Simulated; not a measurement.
**Antiferromagnetic bcc Cr: band gap by level of theory**

No measured gap is used here.

```csv
level (code),value (eV),cell (Å³/atom)
LDA,0.00,12.01
BLYP,0.00,12.01
PBE,0.00,12.01
r²SCAN,0.00,12.01
PBE0,(withheld),12.01
r²SCAN0,(withheld),14.52
r²SCANh,0.06 (direct),13.79
```

### Question
Complete the blanks.

### Answer

- PBE0, value (eV): 0.69 (direct)
- r²SCAN0, value (eV): 0.50 (direct)

Computed values are for a static lattice. Real chromium is a metal, so the gaps under the hybrids (PBE0, r²SCAN0, r²SCANh) are false. They are read on a 10×10×10 k mesh, and the bands may come closer or overlap between its points, which matters most for r²SCANh's small gap. A gap of zero means that the bands touch or overlap; how far they overlap is not shown. Spin-polarised runs: LDA (opposed moments), BLYP (opposed moments), PBE (opposed moments), r²SCAN (opposed moments), PBE0 (opposed moments), r²SCAN0 (opposed moments), r²SCANh (opposed moments). LDA, BLYP, PBE, r²SCAN, PBE0, r²SCAN0, r²SCANh: the commensurate order stands in for chromium's spin-density wave, and the size of the moments varies much between levels. r²SCAN0, r²SCANh: the cell is over a tenth larger than the published one: the level's own overestimate for this magnetic state. Values are at the measured cell; r²SCAN0 at the level's own relaxed cell; r²SCANh at the level's own relaxed cell. Cutoffs and k meshes differ between the levels. The program's density-functional and Hartree–Fock values are scalar-relativistic unless marked +SOC, with PAW data made under PBE.
